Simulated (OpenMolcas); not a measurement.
# A workflow on BPH2O (SMILES B1OP1)

We compute a single-point energy (HF/ANO-RCC-MB), then the vertical excitations (CASSCF(6,6)/ANO-RCC-VTZP), then the excited states (MC-PDFT[tBLYP](6,6)/ANO-RCC-VTZP) of BPH2O. 

The results are computed with OpenMolcas 26.06.

## 1. The structure to begin with

BPH2O: 5 atoms, total charge 0, spin state singlet. SMILES: `B1OP1`. The coordinates come from a GFN2-xTB relaxation.

Bond lengths: B1–O2 1.315 Å, B1–P3 1.848 Å, O2–P3 1.762 Å, B1–H4 1.152 Å, P3–H5 1.412 Å. Angles: B1–O2–P3 72.2°, O2–B1–P3 65.2°, B1–P3–O2 42.7°, O2–B1–H4 136.7°, P3–B1–H4 158.1°, B1–P3–H5 95.0°, O2–P3–H5 95.2°.

## 2. A single-point energy at HF/ANO-RCC-MB (DKH2) (run 1)

The input, step1.input:

```
* BH2OP Hartree-Fock
&GATEWAY
Coord
5
angstrom
B       -0.384420      -0.557600      -0.274620
O       -0.777600       0.165150       0.751770
P        0.263110       1.172990      -0.251120
H       -0.555180      -1.629330      -0.659630
H        1.454100       0.848790       0.433600
Basis=ANO-RCC-MB
Group=NoSym
&SEWARD
&SCF
PrOrbitals=1 1
```

The run is started by

```bash
$ export MOLCAS_MEM=1860
$ pymolcas step1.input > step1.log
```

Standard output, cut to the lines that bear on the results:

```text
--- Start Module: gateway ---
[...]
--- Stop Module: gateway /rc=_RC_ALL_IS_WELL_ ---
--- Start Module: seward ---
[...]
      Basis functions           21
--- Stop Module: seward /rc=_RC_ALL_IS_WELL_ ---
[...]
--- Start Module: scf ---
[...]
       Convergence after  11 Iterations
[...]
::    Total SCF energy                               -442.1029363194
[...]
      Total spin, S                                     0.0000000000
[...]
      Total electronic charge=   30.000000
      Total            charge=   -0.000000
[...]
      Dipole Moment (debye):
      Origin of the operator (angstrom)=   -0.1269    0.5342    0.0166
                   X=  1.3563E+00               Y= -6.3457E-01               Z= -8.7302E-01           Total=  1.7333E+00
      Quadrupole Moment (debye*angstrom):
[...]
--- Stop Module: scf /rc=_RC_ALL_IS_WELL_ ---
[...]
```

Run time: 3.3 s. Hardware: 1 thread of Intel Xeon Platinum 8259CL at 2.50GHz (Skylake/Cascade Lake), shared host; peak memory 0.38 GiB.

## 3. The excited states at CASSCF(6,6)/ANO-RCC-VTZP (DKH2, RICD fitting, 6 states averaged) (run 2)

The input, step2.input:

```
&GATEWAY
Coord
5
angstrom
B       -0.384420      -0.557600      -0.274620
O       -0.777600       0.165150       0.751770
P        0.263110       1.172990      -0.251120
H       -0.555180      -1.629330      -0.659630
H        1.454100       0.848790       0.433600
Basis=ANO-RCC-MB
Group=NoSym
&SEWARD
&RASSCF
FileOrb=$CurrDir/step1.ScfOrb
Spin=1
Nactel=6 0 0
Inactive=12
Ras2=6
CIRoot=6 6 1
OrbListing=Nothing
>>> COPY $Project.RunFile RUNFIL1
>>> COPY $Project.RasOrb INPORB
&GATEWAY
Coord
5
angstrom
B       -0.384420      -0.557600      -0.274620
O       -0.777600       0.165150       0.751770
P        0.263110       1.172990      -0.251120
H       -0.555180      -1.629330      -0.659630
H        1.454100       0.848790       0.433600
Basis=ANO-RCC-VTZP
Group=NoSym
RICD
&SEWARD
>>> COPY $Project.RunFile RUNFIL2
&EXPBAS
&RASSCF
FileOrb=$Project.ExpOrb
Spin=1
Nactel=6 0 0
Inactive=12
Ras2=6
CIRoot=6 6 1
OrbListing=Nothing
```

The run is started by

```bash
$ export MOLCAS_MEM=1860
$ pymolcas step2.input > step2.log
```

Standard output, cut to the lines that bear on the results:

```text
--- Start Module: gateway ---
[...]
      Basis functions           21
[...]
      Number of active orbitals                  6
[...]
      Spin quantum number                      0.0
[...]
      Active orbitals                            6
[...]
      Number of CSFs                           175
[...]
      Number of root(s) required                 6
[...]
      Convergence after 18 iterations
[...]
      printout of CI-coefficients larger than  0.05 for root  1
      energy=    -442.163077
      conf/sym  111111     Coeff  Weight
             1  222000  -0.95600 0.91394
             4  22u00d   0.07023 0.00493
             5  2u2d00   0.10943 0.01198
            13  220020   0.05182 0.00269
            16  220002   0.07228 0.00522
            29  202200   0.09539 0.00910
[...]
      Natural orbitals and occupation numbers for root  1
      sym 1:   1.954129   1.936832   1.968487   0.048114   0.070784   0.021654
      Natural orbitals and occupation numbers for root  2
      sym 1:   1.924146   1.985024   1.024286   0.986185   0.075415   0.004944
      Natural orbitals and occupation numbers for root  3
      sym 1:   1.962939   1.862771   1.065565   0.131065   0.961851   0.015809
[...]
::    RASSCF root number  1 Total energy:   -442.16307656
::    RASSCF root number  2 Total energy:   -441.95098208
[...]
      Basis functions          122
[...]
      Convergence after 21 iterations
[...]
      Natural orbitals and occupation numbers for root  3
      sym 1:   1.968457   1.893021   1.094679   0.134552   0.886531   0.022761
      Natural orbitals and occupation numbers for root  4
      sym 1:   1.972368   1.039297   1.918895   0.031871   0.973902   0.063667
      Natural orbitals and occupation numbers for root  5
      sym 1:   1.923327   1.157176   1.821313   0.846738   0.188414   0.063033
      Natural orbitals and occupation numbers for root  6
      sym 1:   1.162999   1.916699   1.800072   0.902571   0.061385   0.156274
      ************************************************************************************************************************
      *                                                    Final results                                                     *
[...]
::    RASSCF root number  3 Total energy:   -442.18572449
::    RASSCF root number  4 Total energy:   -442.15782356
::    RASSCF root number  5 Total energy:   -442.14430282
::    RASSCF root number  6 Total energy:   -442.09286294
[...]
```

It took 37 s on 1 thread of Intel Xeon Platinum 8259CL at 2.50GHz (Skylake/Cascade Lake), shared host; peak memory 0.38 GiB.

The roots found:

| excited state | energy (eV) |
| --- | --- |
| 1 | 5.339 |
| 2 | 6.011 |
| 3 | 6.770 |
| 4 | 7.138 |
| 5 | 8.538 |

## 4. The vertical excitations at MC-PDFT[tBLYP](6,6)/ANO-RCC-VTZP (DKH2, RICD fitting, 6 states averaged) (run 3)

The input, step3.input:

```
&gateway
coord
5
angstrom
B       -0.384420      -0.557600      -0.274620
O       -0.777600       0.165150       0.751770
P        0.263110       1.172990      -0.251120
H       -0.555180      -1.629330      -0.659630
H        1.454100       0.848790       0.433600
basis
ANO-RCC-VTZP
group
NoSym
ricd
&seward
gridinput
Grid=UltraFine
End of Grid
&rasscf
fileorb
$CurrDir/step2.RasOrb
spin
1
nactel
6 0 0
inactive
12
ras2
6
ciroot
6 6 1
orblisting
Nothing
xmsi
&mcpdft
ksdft
T:BLYP
mspdft
```

The run is started by

```bash
$ export MOLCAS_MEM=1860
$ pymolcas step3.input > step3.log
```

Standard output, cut to the lines that bear on the results:

```text
--- Start Module: gateway ---
[...]
--- Stop Module: gateway /rc=_RC_ALL_IS_WELL_ ---
[...]
      Basis functions          122
[...]
--- Start Module: rasscf ---
[...]
      Number of active orbitals                  6
[...]
      Spin quantum number                      0.0
[...]
      Active orbitals                            6
[...]
      Number of CSFs                           175
[...]
      Number of root(s) required                 6
[...]
      Convergence after  4 iterations
[...]
      printout of CI-coefficients larger than  0.05 for root  1
      energy=    -442.406353
      conf/sym  111111     Coeff  Weight
             1  222000  -0.97639 0.95334
            15  2200ud  -0.05053 0.00255
            16  220002   0.08065 0.00650
            29  202200   0.06199 0.00384
            36  ud2ud0  -0.05552 0.00308
            43  022020   0.06419 0.00412
[...]
      Natural orbitals and occupation numbers for root  1
      sym 1:   1.985468   1.971451   1.963511   0.021642   0.012503   0.045425
      Natural orbitals and occupation numbers for root  2
      sym 1:   1.970310   1.962304   1.034472   0.962182   0.054202   0.016530
      Natural orbitals and occupation numbers for root  3
      sym 1:   1.979637   1.917218   1.087225   0.101223   0.900086   0.014611
      Natural orbitals and occupation numbers for root  4
      sym 1:   1.950859   1.109235   1.888379   0.043252   0.920634   0.087642
      Natural orbitals and occupation numbers for root  5
      sym 1:   1.971110   1.050212   1.902732   0.072905   0.959560   0.043481
      Natural orbitals and occupation numbers for root  6
      sym 1:   1.116399   1.941032   1.838718   0.918422   0.058169   0.127260
      ************************************************************************************************************************
      *                                                    Final results                                                     *
[...]
::    RASSCF root number  1 Total energy:   -442.40635286
::    RASSCF root number  2 Total energy:   -442.20595268
[...]
      Total electronic charge=   30.000000
      Total            charge=   -0.000000
[...]
--- Stop Module: rasscf /rc=_RC_ALL_IS_WELL_ ---
[...]
::    MSPDFT root number  3 Total energy:   -443.32725107
::    MSPDFT root number  4 Total energy:   -443.30906299
::    MSPDFT root number  5 Total energy:   -443.28563717
::    MSPDFT root number  6 Total energy:   -443.20353287
[...]
```

It took 50 s on 1 thread of Intel Xeon Platinum 8259CL at 2.50GHz (Skylake/Cascade Lake), shared host; peak memory 0.1 GiB.

The roots found:

| excited state | energy (eV) |
| --- | --- |
| 1 | 4.557 |
| 2 | 5.213 |
| 3 | 5.708 |
| 4 | 6.345 |
| 5 | 8.580 |

## 5. Summary of results

| quantity | value |
| --- | --- |
| run 1, HF/ANO-RCC-MB: total energy | -442.10294 Eh |
| run 1, HF/ANO-RCC-MB: dipole moment | 1.73 D |
| run 1, HF/ANO-RCC-MB: HOMO energy | -11.48 eV |
| run 1, HF/ANO-RCC-MB: LUMO energy | 2.59 eV |
| run 1, HF/ANO-RCC-MB: HOMO–LUMO gap | 14.07 eV |
| run 2, CASSCF(6,6)/ANO-RCC-VTZP: energy of the lowest of 6 roots | -442.40662 Eh |
| run 2, CASSCF(6,6)/ANO-RCC-VTZP: dipole moment (CASSCF density) | 1.65 D |
| run 2, CASSCF(6,6)/ANO-RCC-VTZP: lowest excitation energy within this active space | 5.34 eV |
| run 3, MC-PDFT[tBLYP](6,6)/ANO-RCC-VTZP: energy of the lowest of 6 roots | -443.51883 Eh |
| run 3, MC-PDFT[tBLYP](6,6)/ANO-RCC-VTZP: lowest excitation energy within this active space | 4.56 eV |

What this shows: Mulliken charges (run 1, HF/ANO-RCC-MB) run from -0.60 on O2 to +0.27 on P3. The orbitals (run 2, CASSCF(6,6)/ANO-RCC-VTZP) are averaged over several states, so each root lies above its own optimum (it can stand above Hartree-Fock), and forces and dipoles share that bias.
